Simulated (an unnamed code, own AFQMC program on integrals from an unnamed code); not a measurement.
Integrals from the unnamed code, then the random walk in our own AFQMC program.

```yaml
crystal:
  periodic: [false, false, false]
  atoms:
    - {symbol: Ge, position_ang: [-0.039161, 0.000000, 0.913661]}
    - {symbol: Ge, position_ang: [0.039161, 0.000000, -0.913661]}
    - {symbol: H, position_ang: [0.484958, -1.257455, 1.630434]}
    - {symbol: H, position_ang: [0.484958, 1.257455, 1.630434]}
    - {symbol: H, position_ang: [-0.484958, -1.257455, -1.630434]}
    - {symbol: H, position_ang: [-0.484958, 1.257455, -1.630434]}
basis:
  gaussian: {orbitals: 6-31G}
magnetization: {spin_polarized: true, initial_magnetization: 0}
correlation: {method: ccsd_t, electrons: outside_noble_gas, hamiltonian_folder: ham}
```

```sh
$ dft run in.yaml --threads 1 --pin off --events-out ev --progress --plain --max-ram 1382MiB
```

afqmc runs on the folder ham with

```
--method phaseless --trial cisd --walkers 60 --populations 1 --least-time 40 --time-step 0.005 --steps-per-block 50 --equilibration-blocks 28 --max-blocks 300 --target-error 0.00042 --factor-cut 1e-05 --start spin_pure --seed 2646 --release-times 0.24,0.51,0.99,1.62,2.4 --release-step 0.03 --release-every 4 --taylor-order 6
```

Times are imaginary, in 1/Eh. The walk had a cap of 594 s. Filled inner d shells are frozen with the cores.

Output of the walk:

```
orbitals 38  electrons 6 6  factors 358 of 631
reference energy -4152.19464189 Eh
CCSD correlation -0.14371991 Eh in 10 cycles, weight of the determinant in the CISD state 0.8838
energy of the start -4152.338362 Eh
 block  time / (1/Eh)  mean weight  energy / Eh
     1     0.250  1.0002  -4152.336634
     2     0.500  1.0002  -4152.336645
     3     0.750  1.0007  -4152.336562
     4     1.000  1.0008  -4152.337817
     5     1.250  0.9999  -4152.338428
    10     2.500  1.0003  -4152.341775
    25     6.250  1.0009  -4152.344213
    29     7.250  0.9998  -4152.340323
    49    12.250  1.0004  -4152.341791
    69    17.250  1.0003  -4152.342483
    89    22.250  0.9998  -4152.340225
   101    25.250  1.0004  -4152.338744
   109    27.250  0.9996  -4152.340842
   129    32.250  0.9994  -4152.340730
   149    37.250  0.9999  -4152.342357
   169    42.250  1.0002  -4152.339786
   185    46.250  0.9995  -4152.339602
blocks merged  error / Eh  count
     1  0.000114  160
     2  0.000142  80
     4  0.000172  40
     8  0.000167  20
    16  0.000177  10
released: time / (1/Eh)  energy / Eh  error  mean overlap
  0.24  -4152.341338  0.000203  0.9996
  0.51  -4152.341340  0.000235  1.0099
  0.99  -4152.341410  0.000239  1.0222
  1.62  -4152.341522  0.000213  1.0329
  2.40  -4152.341737  0.000276  1.0518
energy -4152.341188 +/- 0.000172 Eh
(rows thinned)
```

The run passed its tests (sampling time, drift between the halves within three errors, error under three times the target), which doesn't prove that it has relaxed.

Against this walk (error 4.7 meV) on the same determinant: CCSD(T) 7.9 meV lower (within the noise). The error is statistical and leaves out the bias of the constraint. None of these is a sure reference here. Released to 2.40 1/Eh the energy moves by -15 ± 9 meV (both errors), within twice the noise.

Cautions: constraint bias not in the error; no relativity below Rb; no spin-orbit coupling; inner d shell frozen; the determinant is a saddle point among determinants of its kind.

The walk took 4.3 min on 1 thread of Arm Neoverse V2, with other jobs on the host. The log's last line is the phaseless energy.

A walk keeps the symmetry of its determinant, which the program's search chose and which needn't be the lowest solution, so a lower state of the same spin and another symmetry isn't excluded.
